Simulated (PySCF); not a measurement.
Lewis adducts of B(CH3)3. All species are isolated molecules in the gas phase. One relaxed conformer stands for each flexible species; it need not be the lowest. Strings in code marks are SMILES.

The numbers are results of PySCF with B3LYP-D3(BJ)/def2-TZVP // B3LYP-D3(BJ)/def2-SVP, not measurements. B3LYP has the VWN-RPA correlation part, as in Gaussian. Excitations are Tamm–Dancoff values on a coarser integration grid. The basis has no diffuse functions, so Rydberg states are missing or too high.

```csv
species,S1–T1 gap (TDA) (eV),T1 excitation (TDA) (eV),HOMO (eV),HOMO–LUMO gap (eV),S1 oscillator strength
free base NH3 (`N`),–,–,-7.45,8.03,–
adduct with H2O,0.09,6.16,-7.63,7.20,0.012
free base H2O (`O`),–,–,-8.61,8.96,–
adduct with N(CH3)3 ([B(CH3)3(N(CH3)3)]),0.08,6.69,-7.13,7.54,0.021
free base N(CH3)3 (`CN(C)C`),0.19,5.55,-5.89,6.70,0.048
adduct with CO ([B(CH3)3(CO)]),–,–,-8.11,6.42,0.000
adduct with pyridine,0.44,3.67,-6.88,4.77,0.003
free base CH3CN (`CC#N`),1.39,6.32,-9.19,9.63,0.000
adduct with H2S,0.55,5.40,-7.32,7.01,0.000
free base H2S (`S`),–,–,-7.22,7.45,–
free base CH3OH (`CO`),0.40,6.53,-7.65,8.32,0.000
adduct with S(CH3)2 ([B(CH3)3(S(CH3)2)]),0.48,5.60,-7.17,7.31,0.000
```
